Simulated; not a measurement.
A run for the program: R-RI-MP2/aug-cc-pV(Q+d)Z on CH4 (SMILES C). Files ending in .json are basis or fitting sets from the Basis Set Exchange.

Input:
```yaml
crystal:
  periodic: [false, false, false]
  atoms:
    - {symbol: C, position_ang: [0.02095984, -0.15893327, 0.04741754]}
    - {symbol: H, position_ang: [-0.12485718, 0.64920731, 0.76244845]}
    - {symbol: H, position_ang: [-0.36763534, -1.08751784, 0.46417311]}
    - {symbol: H, position_ang: [-0.50721132, 0.07055819, -0.87726647]}
    - {symbol: H, position_ang: [1.08409483, -0.27439189, -0.16105996]}
basis:
  gaussian:
    orbitals: aug-cc-pV_Q+d_Z.json
    fitting: {mean_field: def2-universal-JKFIT, correlation: aug-cc-pVQZ-RIFIT.json}
magnetization: {spin_polarized: false}
correlation: {method: mp2, electrons: outside_noble_gas}
scf: {lower_state_search: off}
```

Output:

```
WARN dft: RAYON_NUM_THREADS=1 ignored (pool sized by the plan → 1); use --threads N
Functional definition: HF
these checks for a lower state are left out or cut short: stability, starts, cluster_reference, orbital_swaps, neighbouring_geometries, increment
integrals: 0.16 GiB planned
147 factors; integrals over basis functions are off by at most 4.0e0 eV
mean field: 0.28 GiB planned
mean field evaluation 1: about -1092.8826 eV, gradient 2.5e1 eV
mean field evaluation 2: about -1094.1201 eV, gradient 9.4e0 eV
mean field evaluation 4: about -1094.3383 eV, gradient 2.0e-1 eV
mean field evaluation 8: about -1094.3384 eV, gradient 1.6e-6 eV
mean field -1094.33843189 eV, -40.2161956029 hartree, gradient 1.6e-6 eV, S^2 0.000000; 0 other end points of the search recorded, 0 dependent functions left out
1 core orbitals not correlated
488 factors; their error is unknown
reference -1094.33843189 eV, -40.2161956029 hartree; 4, 4 occupied and 259, 259 virtual orbitals, 488 factors
second order -5.74428650 eV of doubles, -0.00000000 eV of singles
Total energy: -1100.08271839 eV, -40.4272942380 hartree
Checks for a lower state left out: stability, starts, cluster_reference, orbital_swaps, neighbouring_geometries, increment
```

The run converged.

Cost: roughly 1.5 core-seconds.
